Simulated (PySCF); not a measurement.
OSi, charge +1, doublet, geometry from GFN2-xTB (a state made from the parent by changing its charge; the spin is typed, not shown lowest). Base run: BLYP/3-21G run with PySCF.

Input for PySCF:
```python
from pyscf import gto, scf, dft

mol = gto.Mole()
mol.atom = '''
    Si   -0.00000000   -0.00000000   -0.54026507
    O     0.00000000    0.00000000    0.94546388
'''
mol.basis = '3-21g'
mol.charge = 1
mol.spin = 1
mol.verbose = 5
mol.build()

mf = dft.UKS(mol)
mf.xc = 'blyp'
mf.kernel()
```

Each row names what was changed in the base input (with any setting that the change needs).

```tsv
change	ΔE vs base (kcal/mol)	<S^2>	SCF cycles	outcome
base	0.000	0.752	12	converged
charge = 2; multiplicity = 1	483.4	0.000	11	converged
reference = restricted open-shell	0.446	0.750	15	converged
charge = 1; multiplicity = 6	285.9	8.751	7	converged
charge = 2; multiplicity = 3	485.4	2.002	9	converged
charge = 3; multiplicity = 2; reference = restricted open-shell	-	-	50	not converged
charge = 1; multiplicity = 4; reference = restricted open-shell	-	-	50	not converged
charge = 1; multiplicity = 4	125.0	3.751	9	converged
charge = 0; multiplicity = 1	…	0.000	10	converged
charge = 1; multiplicity = 6; reference = restricted open-shell	286.6	8.750	8	converged
charge = 3; multiplicity = 2	…	…	12	converged
```

**Question.** Some entries are withheld; supply them.

**Answer.** 
- charge = 0; multiplicity = 1, ΔE vs base (kcal/mol): -253.0
- charge = 3; multiplicity = 2, ΔE vs base (kcal/mol): 1187.2
- charge = 3; multiplicity = 2, <S^2>: 0.804

Open shells are given as the SCF converged; they aren't shown to be the lowest states, and a large step between rows can be another state.

All states are at the same geometry, so the differences are vertical. Another spin state of an ion may lie lower. Anions depend strongly on diffuse functions, and one that lies above the neutral species isn't bound at this level. A row whose <S^2> is well above S(S+1) is a mixture of spin states.
